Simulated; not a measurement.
## How the Voigt–Reuss–Hill shear modulus of fluorite SrCl₂ moves with the method

No measured value is used here.

| level (code) | value (GPa) | cell (Å³/atom) |
|---|---|---|
| LDA | 16.8 | 26.21 |
| PBE | 13.2 | 29.09 |
| PBEsol | 15.0 | 27.47 |
| r²SCAN | 15.0 | 28.52 |
| B3LYP (VWN-RPA form) | 13.3 | 29.73 |
| LC-ωPBE | 15.1 | 28.42 |
| PBE0 | (withheld) | 28.61 |
| r²SCAN0 | (withheld) | 28.33 |
| r²SCANh | 15.2 | 28.45 |
| Hartree–Fock | (withheld) | 31.36 |

Problem. Fill in the missing entries.

Solution. 
- PBE0, value (GPa): 14.4
- r²SCAN0, value (GPa): 15.6
- Hartree–Fock, value (GPa): 12.9

Each level is taken at its own relaxed cell. Cutoffs differ between the levels. The program's density-functional and Hartree–Fock values are scalar-relativistic unless marked +SOC, with PAW data made under PBE.
